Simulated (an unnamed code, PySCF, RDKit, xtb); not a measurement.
# Solving CH4O2, step by step, part 2 of 2

Given the formula CH4O2 and nothing else, which arrangement of the atoms is the most stable in the gas at 600 K, and what are its properties?

xtb, the unnamed code and PySCF; isolated molecules. The steps go on from the part before.

**12. Frequencies after a tight-binding relaxation (GFN2-xTB)**

File start.xyz:

```xyz
7
c602a
C      0.474062     1.217550    -1.501998
O     -0.769125     1.658238    -1.938869
O      1.427591     1.178200    -2.511871
H     -1.076033     1.037857    -2.610734
H      0.757468     1.905176    -0.683385
H      0.436090     0.189903    -1.094852
H      1.532555     2.077219    -2.845348
```

Command:

```console
$ xtb start.xyz --gfn 2 --ohess tight
```

The log of the run (excerpt; [...] marks lines left out):

```text
* xtb version 6.7.1
[...]
          :  # basis functions                  16          :
[...]
          :  # electrons                        20          :
[...]
          :  Hamiltonian                  GFN2-xTB          :
[...]
          :  net charge                          0          :
          :  unpaired electrons                  0          :
[...]
   *** convergence criteria satisfied after 9 iterations ***
[...]
   *** GEOMETRY OPTIMIZATION CONVERGED AFTER 5 ITERATIONS ***
[...]
   *** convergence criteria satisfied after 3 iterations ***
[...]
         ::                     SUMMARY                     ::
         :::::::::::::::::::::::::::::::::::::::::::::::::::::
         :: total energy             -12.297876429011 Eh    ::
         :: gradient norm              0.000064115354 Eh/a0 ::
         :: HOMO-LUMO gap             13.750187602386 eV    ::
         ::.................................................::
         :: SCC energy               -12.377779358068 Eh    ::
         :: -> isotropic ES            0.048636942500 Eh    ::
         :: -> anisotropic ES          0.000129467661 Eh    ::
         :: -> anisotropic XC         -0.003194203659 Eh    ::
         :: -> dispersion             -0.001788279570 Eh    ::
         :: repulsion energy           0.079902929058 Eh    ::
         :: add. restraining           0.000000000000 Eh    ::
         :: total charge               0.000000000000 e     ::
         :::::::::::::::::::::::::::::::::::::::::::::::::::::
[...]
        10        2.0000           -0.4342626             -11.8169 (HOMO)
        11                          0.0710475               1.9333 (LUMO)
[...]
     #   Z          covCN         q      C6AA      α(0)
     1   6 C        3.550     0.216    18.057     6.213
     2   8 O        1.656    -0.448    21.809     6.304
     3   8 O        1.656    -0.448    21.809     6.304
     4   1 H        0.805     0.304     0.710     1.323
     5   1 H        0.923     0.036     2.498     2.472
     6   1 H        0.923     0.036     2.498     2.472
     7   1 H        0.805     0.304     0.710     1.323
[...]
          | TOTAL ENERGY              -12.297876429011 Eh   |
          | TOTAL ENTHALPY            -12.238760568297 Eh   |
          | TOTAL FREE ENERGY         -12.267756737527 Eh   |
          | GRADIENT NORM               0.000064128861 Eh/α |
[...]
```

**13. Electronic excitations (TD-PBE0/def2-SVPD)**

An in-house driver calls PySCF's response routines at TD-PBE0/def2-SVPD; it has no typed input.

The log of the run:

```text
coarse grid: 5744 points
cycle   1  E = -190.4825995917  dE =  3.297e-01  |g| = 7.363e-01  |ddm| = 2.794e+00
cycle   2  E = -190.3811031902  dE =  1.015e-01  |g| = 1.048e+00  |ddm| = 1.292e+00
cycle   3  E = -190.5832374309  dE = -2.021e-01  |g| = 4.159e-02  |ddm| = 7.597e-01
cycle   4  E = -190.5835712618  dE = -3.338e-04  |g| = 6.399e-03  |ddm| = 4.378e-02
cycle   5  E = -190.5835799315  dE = -8.670e-06  |g| = 8.549e-04  |ddm| = 8.703e-03
final grid: 55112 points
cycle   6  E = -190.6200764086  dE = -1.613e-05  |g| = 7.792e-03  |ddm| = 3.867e-02
cycle   7  E = -190.6200671336  dE =  9.275e-06  |g| = 1.061e-02  |ddm| = 1.364e-02
cycle   8  E = -190.6200877343  dE = -2.060e-05  |g| = 4.990e-04  |ddm| = 7.603e-03
cycle   9  E = -190.6200877878  dE = -5.355e-08  |g| = 1.172e-04  |ddm| = 5.556e-04
cycle  10  E = -190.6200877908  dE = -2.999e-09  |g| = 1.435e-05  |ddm| = 1.121e-04
cycle  11  E = -190.6200877909  dE = -4.513e-11  |g| = 1.934e-06  |ddm| = 1.903e-05
converged SCF energy = -190.6200877909

Static polarisability (au): isotropic 25.533, principal 23.976 25.626 26.995

Singlet excitations
state   eV       nm        f      main configurations
  1   7.4464    166.5   0.03629   H->L 0.96
  2   7.9852    155.3   0.00190   H->L+1 0.70, H-1->L 0.29
  3   8.4792    146.2   0.02583   H-1->L 0.69, H->L+1 0.28
  4   8.5656    144.7   0.00942   H-2->L 0.88, H->L+2 0.09
  5   8.6924    142.6   0.04231   H->L+2 0.86, H-2->L 0.10
  6   9.0686    136.7   0.02219   H-1->L+1 0.92
  7   9.2474    134.1   0.01093   H-2->L+1 0.94
  8   9.3645    132.4   0.02546   H->L+3 0.92

Triplet excitations (Tamm-Dancoff, eV): 7.1311 7.6104 8.2363
```

The roots found:

| excited state | energy (eV) | strength |
| --- | --- | --- |
| 1 | 7.446 | 0.0363 |
| 2 | 7.985 | 0.0019 |
| 3 | 8.479 | 0.0258 |
| 4 | 8.566 | 0.0094 |
| 5 | 8.692 | 0.0423 |
| 6 | 9.069 | 0.0222 |
| 7 | 9.247 | 0.0109 |
| 8 | 9.364 | 0.0255 |

**14. NMR shieldings (GIAO PBE0/pcSseg-1)**

An in-house driver calls PySCF's response routines at GIAO PBE0/pcSseg-1; it has no typed input.

The log of the run:

```text
coarse grid: 5744 points
cycle   1  E = -190.5799042985  dE =  3.595e-01  |g| = 7.870e-01  |ddm| = 2.088e+00
cycle   2  E = -190.5036545696  dE =  7.625e-02  |g| = 1.039e+00  |ddm| = 9.938e-01
cycle   3  E = -190.6862121152  dE = -1.826e-01  |g| = 4.326e-02  |ddm| = 5.826e-01
cycle   4  E = -190.6865397076  dE = -3.276e-04  |g| = 1.269e-02  |ddm| = 3.125e-02
cycle   5  E = -190.6865718835  dE = -3.218e-05  |g| = 4.737e-03  |ddm| = 1.148e-02
cycle   6  E = -190.6865766012  dE = -4.718e-06  |g| = 2.613e-04  |ddm| = 3.034e-03
final grid: 55112 points
cycle   7  E = -190.7240279220  dE = -1.507e-05  |g| = 8.397e-03  |ddm| = 1.125e-02
cycle   8  E = -190.7240188559  dE =  9.066e-06  |g| = 1.111e-02  |ddm| = 9.078e-03
cycle   9  E = -190.7240400819  dE = -2.123e-05  |g| = 3.930e-04  |ddm| = 5.269e-03
cycle  10  E = -190.7240401100  dE = -2.809e-08  |g| = 1.348e-04  |ddm| = 3.511e-04
cycle  11  E = -190.7240401138  dE = -3.857e-09  |g| = 1.078e-05  |ddm| = 9.286e-05
cycle  12  E = -190.7240401138  dE = -2.018e-11  |g| = 4.330e-06  |ddm| = 9.921e-06
converged SCF energy = -190.7240401138

GIAO shielding tensors (ppm)
atom      isotropic    diamagn.    paramagn.     s11        s22        s33       span
  0 C       96.679     245.004    -148.326     67.295    105.716    117.024     49.728
  1 O      246.021     385.911    -139.891    185.242    263.054    289.766    104.524
  2 O      246.014     383.800    -137.786    185.173    263.036    289.833    104.660
  3 H       30.176      30.955      -0.779     23.447     26.988     40.094     16.647
  4 H       26.485      29.866      -3.380     21.759     26.626     31.072      9.312
  5 H       26.486      30.906      -4.420     21.761     26.625     31.071      9.310
  6 H       30.179      28.441       1.737     23.449     26.993     40.094     16.645
```

Isotropic shieldings, averaged over atoms that the bond graph makes equivalent (absolute, not shifts):

| atoms | shielding (ppm) |
| --- | --- |
| C1 | 96.7 |
| O2, O3 | 246.0 |
| H4, H7 | 30.18 |
| H5, H6 | 26.49 |

**15. The cation at the same geometry (PBE0/def2-TZVPD)**

File input.yaml:

```yaml
crystal:
  periodic: [false, false, false]
  atoms:
    - {symbol: C, position_ang: [0.474062, 1.217550, -1.501998]}
    - {symbol: O, position_ang: [-0.769125, 1.658238, -1.938869]}
    - {symbol: O, position_ang: [1.427591, 1.178200, -2.511871]}
    - {symbol: H, position_ang: [-1.076033, 1.037857, -2.610734]}
    - {symbol: H, position_ang: [0.757468, 1.905176, -0.683385]}
    - {symbol: H, position_ang: [0.436090, 0.189903, -1.094852]}
    - {symbol: H, position_ang: [1.532555, 2.077219, -2.845348]}
basis:
  gaussian:
    orbitals: def2-TZVPD
total_charge: 1
magnetization:
  spin_polarized: true
  initial_magnetization: 1
hamiltonian:
  xc: {name: PBE0}
```

Command:

```console
$ dft run input.yaml --threads 1 --pin off --max-ram 2610MiB --events-out events.jsonl --progress --plain --runs-dir runs
```

The log of the run:

```text
Warning: RAYON_NUM_THREADS=1 ignored (pool sized by the plan → 1); use --threads N
[... 2 set-up lines as earlier in the session ...]
  parameter a = 0.25
  parameter kappa = 0.804
  parameter beta = 0.06672455060314922
  exchange = (1 - a)*pbe_x(kappa = kappa, mu = beta*pi^2/3) + a*exact_x
  correlation = pbe_c(beta = beta)
746 factors; their error is unknown
mean field evaluation 1: about -5170.5451 eV, gradient 5.8e1 eV
mean field evaluation 2: about -5158.7773 eV, gradient 8.1e1 eV
mean field evaluation 4: about -5181.5615 eV, gradient 6.0e0 eV
mean field evaluation 8: about -5181.7307 eV, gradient 3.9e-1 eV
mean field evaluation 16: about -5181.7342 eV, gradient 5.3e-3 eV
mean field evaluation 32: about -5181.3243 eV, gradient 1.2e0 eV
mean field -5181.73417265 eV, -190.4252185392 hartree, gradient 5.5e-5 eV, S^2 0.757787; 4 other end points of the search recorded, 0 dependent functions left out
reference -5181.73420381 eV, -190.4252196845 hartree; 13, 12 occupied and 140, 141 virtual orbitals, 746 factors
Total energy: -5181.73420381 eV, -190.4252196845 hartree
```

It took 26 s on 1 thread of AMD EPYC (Zen 3), shared host.

Difference from the parent: 10.96 eV.

**16. The anion at the same geometry (PBE0/def2-TZVPD)**

Edit input.yaml of step 15 so:

```diff
@@ -13,3 +13,3 @@
     orbitals: def2-TZVPD
-total_charge: 1
+total_charge: -1
 magnetization:
@@ -19 +19,3 @@
   xc: {name: PBE0}
+scf:
+  lower_state_search: "off"
```

Command:

```console
$ dft run input.yaml --threads 1 --pin off --max-ram 2610MiB --events-out events.jsonl --progress --plain --runs-dir runs
```

The log of the run (excerpt; [...] marks lines left out):

```text
Warning: RAYON_NUM_THREADS=1 ignored (pool sized by the plan → 1); use --threads N
[... 2 set-up lines as earlier in the session ...]
[...]
746 factors; their error is unknown
[...]
a density is far from that of the atoms, so the factors are made again for it
1094 factors; integrals over basis functions are off by at most 7.9e-4 eV
[...]
mean field -5191.60298654 eV, -190.7878907604 hartree, gradient 2.9e-6 eV, S^2 0.750240; 0 other end points of the search recorded, 0 dependent functions left out
reference -5191.60301128 eV, -190.7878916695 hartree; 14, 13 occupied and 139, 140 virtual orbitals, 1094 factors
Total energy: -5191.60301128 eV, -190.7878916695 hartree
Checks for a lower state left out: stability, starts, cluster_reference, orbital_swaps, neighbouring_geometries, increment
```

Run time: 23 s. Hardware: 1 thread of AMD EPYC (Zen 3), shared host.

Parent less the species with the added electron: -1.09 eV. The extra electron isn't bound at this geometry, so the number measures the basis, not the molecule.

**17. The triplet at the same geometry (PBE0/def2-TZVPD)**

Edit input.yaml of step 16 so:

```diff
@@ -1 +1,4 @@
+basis:
+  gaussian:
+    orbitals: def2-TZVPD
 crystal:
@@ -10,12 +13,6 @@
     - {symbol: H, position_ang: [1.532555, 2.077219, -2.845348]}
-basis:
-  gaussian:
-    orbitals: def2-TZVPD
-total_charge: -1
 magnetization:
   spin_polarized: true
-  initial_magnetization: 1
+  initial_magnetization: 2
 hamiltonian:
-  xc: {name: PBE0}
-scf:
-  lower_state_search: "off"
+  xc: pbe0
```

Command:

```console
$ dft run input.yaml --threads 1 --pin off --max-ram 2610MiB --events-out events.jsonl --progress --plain --runs-dir runs
```

The log of the run (excerpt; [...] marks lines left out):

```text
Warning: RAYON_NUM_THREADS=1 ignored (pool sized by the plan → 1); use --threads N
[... 7 set-up lines as earlier in the session ...]
746 factors; their error is unknown
mean field evaluation 1: about -5182.2028 eV, gradient 3.0e1 eV
mean field evaluation 2: about -5179.6091 eV, gradient 4.2e1 eV
mean field evaluation 4: about -5185.6396 eV, gradient 3.0e0 eV
mean field evaluation 8: about -5185.6951 eV, gradient 2.0e-1 eV
mean field evaluation 16: about -5185.6979 eV, gradient 5.8e-3 eV
mean field evaluation 32: about -5185.6979 eV, gradient 1.1e-5 eV
mean field -5185.69786480 eV, -190.5708815391 hartree, gradient 1.1e-5 eV, S^2 2.007341; 4 other end points of the search recorded, 0 dependent functions left out
reference -5185.69789623 eV, -190.5708826943 hartree; 14, 12 occupied and 139, 141 virtual orbitals, 746 factors
Total energy: -5185.69789623 eV, -190.5708826943 hartree
```

It took 39 s on 1 thread of AMD EPYC (Zen 3), shared host.

It lies 7.00 eV above the singlet.

**18. Stability of the closed-shell solution (PBE0/def2-SVP)**

File calc.py:

```python
# OCO
from pyscf import gto, dft

mol = gto.Mole()
mol.atom = '''
C      0.474062     1.217550    -1.501998
O     -0.769125     1.658238    -1.938869
O      1.427591     1.178200    -2.511871
H     -1.076033     1.037857    -2.610734
H      0.757468     1.905176    -0.683385
H      0.436090     0.189903    -1.094852
H      1.532555     2.077219    -2.845348
'''
mol.verbose = 3
mol.spin = 0
mol.basis = 'def2-svp'
mol.max_memory = 1860
mol.build()

calc0 = dft.RKS(mol)
calc0.xc = 'pbe0'
calc0 = calc0.density_fit(auxbasis='def2-universal-jkfit')
calc0.grids.level = 3
calc0.max_cycle = 100
calc0.kernel()
if not calc0.converged:
    calc0 = calc0.newton().run(calc0.mo_coeff, calc0.mo_occ)

energy = calc0.e_tot
print('E = %.10f Eh' % energy)
mo_i, mo_e, stable_i, stable_e = calc0.stability(internal=True, external=True, return_status=True)
print('stable: internal', stable_i, 'external', stable_e)
```

Command:

```console
$ OMP_NUM_THREADS=1 python calc.py
```

The log of the run:

```text
converged SCF energy = -190.595938805791
E = -190.5959388058 Eh
<class 'pyscf.df.df_jk.DFRKS'> wavefunction is stable in the internal stability analysis
<class 'pyscf.df.df_jk.DFRKS'> wavefunction is stable in the real -> complex stability analysis
<class 'pyscf.df.df_jk.DFRKS'> wavefunction is stable in the RHF/RKS -> UHF/UKS stability analysis
stable: internal True external True
```

**19. Results**

This closing draws on all 2 parts.

```
                                                       quantity                                                                  value
                                         lowest structure found                                                       OCO, singlet, C2
                                                         funnel  2 starts, 2 minima at GFN2-xTB, 3 screening runs, 2 relaxed, 1 ranked
harmonic wavenumbers, lowest and highest (PBE0-D3(BJ)/def2-SVP)                                                      393 and 3861 cm⁻¹
                            rotational constants, same geometry                                              1.41, 0.3462, 0.3067 cm⁻¹
                                dipole moment (PBE0/def2-TZVPD)                                                                 0.20 D
                                  HOMO energy (PBE0/def2-TZVPD)                                                               -8.36 eV
                                  LUMO energy (PBE0/def2-TZVPD)                                                                0.14 eV
                                HOMO–LUMO gap (PBE0/def2-TZVPD)                                                                8.50 eV
                          lowest excitation (TD-PBE0/def2-SVPD)                                                    7.45 eV (f = 0.036)
                   strongest of the states computed, same level                                                    8.69 eV (f = 0.042)
            lowest triplet excitation, same level, Tamm-Dancoff                                                                7.13 eV
                                     vertical ionisation energy                                                               10.96 eV
                                     vertical electron affinity                     -1.09 eV (unbound: the value depends on the basis)
                                  vertical triplet less singlet                                                               +7.00 eV
```

What this shows: The search ends on `OCO`. Only this structure reached the final ranking, so no rival was compared at the last level. Lowest found is not proven lowest: the search is finite, and each finalist counts with one conformer. Patterns outside the rules of the enumeration were met only by chance.
